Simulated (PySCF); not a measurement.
# Shieldings and the share of exact exchange

Molecule: SMILES C#C/C=C/C=S, C$_{5}$H$_{4}$S.

Structure with atom numbers: `[CH:1]#[C:2]/[CH:3]=[CH:4]/[CH:5]=[S:6]`; H(Xn) means a hydrogen on atom n.

GIAO shieldings (ppm, equivalent atoms averaged) in PySCF 2.14.0 with density-fitted response routines on the PBE0-D3(BJ)/def2-SVP geometry, basis pcSseg-2, gas phase, non-relativistic:

```csv
functional,exact exchange (%),σ(C1),σ(C2),σ(S6)
BLYP,0,62.1,82.7,-850.1
BP86,0,63.0,86.0,-827.9
PBE,0,62.6,85.5,-832.6
B3LYP,20,68.0,92.2,-771.8
mPW1PW91,25,69.8,96.9,-736.5
BHandHLYP,50,74.6,103.9,-666.5
HF,100,82.4,121.6,-469.7
```

Task: Fit each shielding as a line in the percentage of exact exchange.

Result: σ(C1) = 63.3 + 0.20 x (rms 1.0 ppm); σ(C2) = 85.2 + 0.37 x (rms 1.4 ppm); σ(S6) = -837.9 + 3.64 x (rms 8.9 ppm). The functionals also differ in their semilocal parts, which the line can't hold; Hartree–Fock has no correlation at all.

Task: What does the line predict for PBE0 (25 %), and what does the run give?

Result: σ(C1): 68.3 predicted, 70.1 computed; σ(C2): 94.5 predicted, 97.2 computed; σ(S6): -746.9 predicted, -732.7 computed ppm.

Cost: 8 timed runs behind this (inputs of 10 atoms) needed 16 to 42 s of wall time each (median 34 s), on one thread (processor not recorded). Of these: HF/pcSseg-2 NMR shielding, 16 s; PBE0/pcSseg-2 NMR shielding, 32 s; BP86/pcSseg-2 NMR shielding, 41 s; PBE/pcSseg-2 NMR shielding, 42 s. Each time covers all that its run computed.
